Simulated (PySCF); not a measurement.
Lewis adducts of Al(CH3)3. Gas-phase values, no solvent. One relaxed conformer stands for each flexible species; it need not be the lowest. Strings in code marks are SMILES. All members: neutral, multiplicity 1. Level: B3LYP-D3(BJ)/def2-TZVP // PBE0-D3(BJ)/def2-SVP (PySCF), beside PBE-D3(BJ)/def2-TZVP // PBE0-D3(BJ)/def2-SVP (PySCF) at the same geometries. B3LYP has the VWN-RPA correlation part, as in Gaussian. 

```json
[
 {"species": "[Al(CH3)3(CO)]", "HOMO–LUMO gap, PBE (eV)": "3.15", "HOMO–LUMO gap, B3LYP-D3(BJ) (eV)": "4.89"},
 {"species": "`c1ccncc1`", "HOMO–LUMO gap, PBE (eV)": "4.05", "HOMO–LUMO gap, B3LYP-D3(BJ) (eV)": "6.12"},
 {"species": "`[CH3][Al]([CH3])[CH3]`", "HOMO–LUMO gap, PBE (eV)": "5.12", "HOMO–LUMO gap, B3LYP-D3(BJ) (eV)": "6.73"},
 {"species": "[Al(CH3)3(N(CH3)3)]", "HOMO–LUMO gap, PBE (eV)": "5.33", "HOMO–LUMO gap, B3LYP-D3(BJ) (eV)": "withheld"},
 {"species": "`CO`", "HOMO–LUMO gap, PBE (eV)": "6.38", "HOMO–LUMO gap, B3LYP-D3(BJ) (eV)": "8.33"},
 {"species": "`CC#N`", "HOMO–LUMO gap, PBE (eV)": "7.80", "HOMO–LUMO gap, B3LYP-D3(BJ) (eV)": "9.63"},
 {"species": "`C#N`", "HOMO–LUMO gap, PBE (eV)": "8.07", "HOMO–LUMO gap, B3LYP-D3(BJ) (eV)": "10.03"}
]
```

Fit y = a + b·x, y being the HOMO–LUMO gap at the first level, to the 6 complete rows by least squares, with x = the PBE value in eV. Give a, b and the rms residual, and predict the withheld value.

Means of the 6 rows: x̄ = 5.7617, ȳ = 7.6217 eV. Σ(x − x̄)² = 20.028 and Σ(x − x̄)(y − ȳ) = 20.368, so b = 1.017 and a = ȳ − b·x̄ = 1.762 eV. The rms residual is 0.150 eV. At x = 5.33 the line gives 7.18 eV. The run for [Al(CH3)3(N(CH3)3)] gave 6.85 eV, so the line is off by 0.33 eV, more than twice the rms residual.

Codes: PySCF.
